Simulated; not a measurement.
# Molecular dynamics of CH$_{9}$NSi

The input (input.yaml):

```yaml
crystal:
  periodic: [false, false, false]
  atoms:
    - { symbol: Si, position_ang: [-0.7675, 0.092, 0.0946] }
    - { symbol: H, position_ang: [-0.0515, -1.5386, -0.5008] }
    - { symbol: H, position_ang: [-2.0581, -0.5875, 0.1543] }
    - { symbol: H, position_ang: [-1.1795, 1.5156, -0.0168] }
    - { symbol: C, position_ang: [0.3727, 0.056, 1.6043] }
    - { symbol: H, position_ang: [0.389, -1.0967, -1.2612] }
    - { symbol: "N", position_ang: [0.3981, 0.1848, -1.6752] }
    - { symbol: H, position_ang: [0.0421, 0.7761, 2.3453] }
    - { symbol: H, position_ang: [0.3869, -0.9193, 2.0776] }
    - { symbol: H, position_ang: [1.3939, 0.3052, 1.3364] }
    - { symbol: H, position_ang: [1.2113, 0.7881, -1.659] }
    - { symbol: H, position_ang: [-0.1375, 0.4243, -2.4995] }
magnetization:
  spin_polarized: true
basis:
  gaussian: { orbitals: "6-31G" }
hamiltonian:
  xc: { name: BHLYP }
md:
  timestep: 0.5
  n_steps: 150
  ensemble: nve
  temperature: 100.0
  initial_velocities: maxwell_boltzmann
  seed: 418115
```

Command:

```bash
$ dft run input.yaml --threads 1 --pin off --max-ram 2048MiB --backend cpu --events-out ev --progress --plain --runs-dir out
```

It starts from a rough guess of a transition structure, not a stationary point.

Output, in part (one step line in 6, the closing report, with atoms numbered from 0):

```
md step     0: t =     0.00 fs  T =   100.0 K  F+E_penalty+E_count = -10544.55236667 eV  E_kin = 0.129260 eV  conserved = -10544.42310667 eV  (25 SCF iters)
md step     6: t =     3.00 fs  T =   143.9 K  F+E_penalty+E_count = -10544.60894013 eV  E_kin = 0.186023 eV  conserved = -10544.42291715 eV  (25 SCF iters)
md step    12: t =     6.00 fs  T =   199.8 K  F+E_penalty+E_count = -10544.68089248 eV  E_kin = 0.258319 eV  conserved = -10544.42257351 eV  (25 SCF iters)
md step    18: t =     9.00 fs  T =   300.4 K  F+E_penalty+E_count = -10544.81225866 eV  E_kin = 0.388352 eV  conserved = -10544.42390665 eV  (25 SCF iters)
md step    24: t =    12.00 fs  T =   387.6 K  F+E_penalty+E_count = -10544.92541610 eV  E_kin = 0.500993 eV  conserved = -10544.42442289 eV  (26 SCF iters)
md step    30: t =    15.00 fs  T =   289.6 K  F+E_penalty+E_count = -10544.79624805 eV  E_kin = 0.374313 eV  conserved = -10544.42193546 eV  (27 SCF iters)
md step    36: t =    18.00 fs  T =   525.6 K  F+E_penalty+E_count = -10545.10436899 eV  E_kin = 0.679350 eV  conserved = -10544.42501865 eV  (25 SCF iters)
md step    42: t =    21.00 fs  T =   653.1 K  F+E_penalty+E_count = -10545.26676811 eV  E_kin = 0.844197 eV  conserved = -10544.42257102 eV  (24 SCF iters)
md step    48: t =    24.00 fs  T =   641.7 K  F+E_penalty+E_count = -10545.25326426 eV  E_kin = 0.829412 eV  conserved = -10544.42385245 eV  (25 SCF iters)
md step    54: t =    27.00 fs  T =   656.1 K  F+E_penalty+E_count = -10545.27241746 eV  E_kin = 0.848027 eV  conserved = -10544.42439008 eV  (25 SCF iters)
md step    60: t =    30.00 fs  T =   786.5 K  F+E_penalty+E_count = -10545.43932389 eV  E_kin = 1.016680 eV  conserved = -10544.42264410 eV  (25 SCF iters)
md step    66: t =    33.00 fs  T =   708.9 K  F+E_penalty+E_count = -10545.33941142 eV  E_kin = 0.916369 eV  conserved = -10544.42304279 eV  (25 SCF iters)
md step    72: t =    36.00 fs  T =   784.2 K  F+E_penalty+E_count = -10545.43716834 eV  E_kin = 1.013616 eV  conserved = -10544.42355215 eV  (26 SCF iters)
md step    78: t =    39.00 fs  T =  1042.9 K  F+E_penalty+E_count = -10545.77061384 eV  E_kin = 1.348011 eV  conserved = -10544.42260241 eV  (24 SCF iters)
md step    84: t =    42.00 fs  T =  1150.0 K  F+E_penalty+E_count = -10545.91038731 eV  E_kin = 1.486437 eV  conserved = -10544.42395079 eV  (24 SCF iters)
md step    90: t =    45.00 fs  T =  1340.2 K  F+E_penalty+E_count = -10546.15718181 eV  E_kin = 1.732368 eV  conserved = -10544.42481391 eV  (24 SCF iters)
md step    96: t =    48.00 fs  T =  1380.0 K  F+E_penalty+E_count = -10546.20678873 eV  E_kin = 1.783724 eV  conserved = -10544.42306501 eV  (24 SCF iters)
md step   102: t =    51.00 fs  T =  1258.1 K  F+E_penalty+E_count = -10546.05033944 eV  E_kin = 1.626285 eV  conserved = -10544.42405481 eV  (25 SCF iters)
md step   108: t =    54.00 fs  T =  1288.7 K  F+E_penalty+E_count = -10546.08913246 eV  E_kin = 1.665805 eV  conserved = -10544.42332778 eV  (24 SCF iters)
md step   114: t =    57.00 fs  T =  1323.9 K  F+E_penalty+E_count = -10546.13538584 eV  E_kin = 1.711302 eV  conserved = -10544.42408390 eV  (24 SCF iters)
md step   120: t =    60.00 fs  T =  1476.7 K  F+E_penalty+E_count = -10546.33313491 eV  E_kin = 1.908772 eV  conserved = -10544.42436269 eV  (24 SCF iters)
md step   126: t =    63.00 fs  T =  1734.8 K  F+E_penalty+E_count = -10546.66720568 eV  E_kin = 2.242389 eV  conserved = -10544.42481663 eV  (24 SCF iters)
md step   132: t =    66.00 fs  T =  1563.6 K  F+E_penalty+E_count = -10546.44441386 eV  E_kin = 2.021095 eV  conserved = -10544.42331931 eV  (24 SCF iters)
md step   138: t =    69.00 fs  T =  1618.8 K  F+E_penalty+E_count = -10546.51693300 eV  E_kin = 2.092450 eV  conserved = -10544.42448319 eV  (24 SCF iters)
md step   144: t =    72.00 fs  T =  1638.0 K  F+E_penalty+E_count = -10546.54270060 eV  E_kin = 2.117269 eV  conserved = -10544.42543144 eV  (25 SCF iters)
md step   150: t =    75.00 fs  T =  1378.0 K  F+E_penalty+E_count = -10546.20426059 eV  E_kin = 1.781204 eV  conserved = -10544.42305699 eV  (24 SCF iters)
Total energy: -10546.20442362 eV, -387.5658640939 hartree
Atom 0 at    -1.211355    -0.052810     0.535579 Å, force    -0.650966     2.683258     3.525687 eV/Å
Atom 1 at    -0.692849    -0.997967    -0.251777 Å, force     0.847793    -2.436374    -3.300143 eV/Å
Atom 2 at    -2.388334    -0.727400     1.199937 Å, force     0.328236     0.132338     0.302206 eV/Å
Atom 3 at    -1.749928     1.291158     0.203599 Å, force     0.064918    -0.055769    -0.805830 eV/Å
Atom 4 at     0.464049     0.151064     1.528422 Å, force    -0.536060    -0.485579     0.257587 eV/Å
Atom 5 at     1.613088    -0.507434    -2.353311 Å, force     1.215350    -1.979314     0.159424 eV/Å
Atom 6 at     1.139059     0.318167    -2.437519 Å, force    -0.060010     0.668797    -0.193900 eV/Å
Atom 7 at     0.717617     1.016218     2.136015 Å, force    -0.395242     0.147764    -0.376419 eV/Å
Atom 8 at     0.442714    -0.695602     2.203204 Å, force     0.352830    -0.255802     0.216268 eV/Å
Atom 9 at     1.235945    -0.038238     0.781770 Å, force    -0.024353     0.239384     0.193602 eV/Å
Atom 10 at     1.627778     1.133077    -2.198338 Å, force    -0.132689     0.819559     0.101829 eV/Å
Atom 11 at     0.172578     0.242111    -2.534192 Å, force    -1.009807     0.521738    -0.080311 eV/Å
Dipole moment:     0.098340    -0.026971     0.008276 e Å
```

All steps were run. The conserved energy stayed within 0.38 meV per atom of its start (net change 0.0042 meV per atom), so the integration is sound. The system heated up, since it started high on the potential surface and ran downhill. A run of 0.075 ps of so small a system gives no equilibrium averages. The orbitals stay closed-shell, which can raise the energy where a bond breaks towards radicals; this wasn't checked here. Limits of this set-up: no polarisation functions.

The step under study would form Si1–N7, H2–H6 and break Si1–H2, H6–N7. These pairs go: Si1–N7 2.12 → 3.81 Å, H2–H6 0.98 → 3.16 Å, Si1–H2 1.88 → 1.34 Å, H6–N7 1.35 → 0.96 Å. In the last frame they stand as before the step (other bonds may differ from the relaxed reactants and products). It ends as CH6Si + H3N. Pairs count as bonded within 1.25 times the sum of covalent radii (0.12 Å more for H–H).

Last frame:

```xyz
12
Properties=species:S:1:pos:R:3
Si -1.211 -0.053 0.536
H -0.693 -0.998 -0.252
H -2.388 -0.727 1.200
H -1.750 1.291 0.204
C 0.464 0.151 1.528
H 1.613 -0.507 -2.353
N 1.139 0.318 -2.438
H 0.718 1.016 2.136
H 0.443 -0.696 2.203
H 1.236 -0.038 0.782
H 1.628 1.133 -2.198
H 0.173 0.242 -2.534
```

Run time: 4.3 min on 1 thread of Intel(R) Xeon(R) 6975P-C (Granite Rapids), with other jobs on the host, peak memory 0.15 GiB.
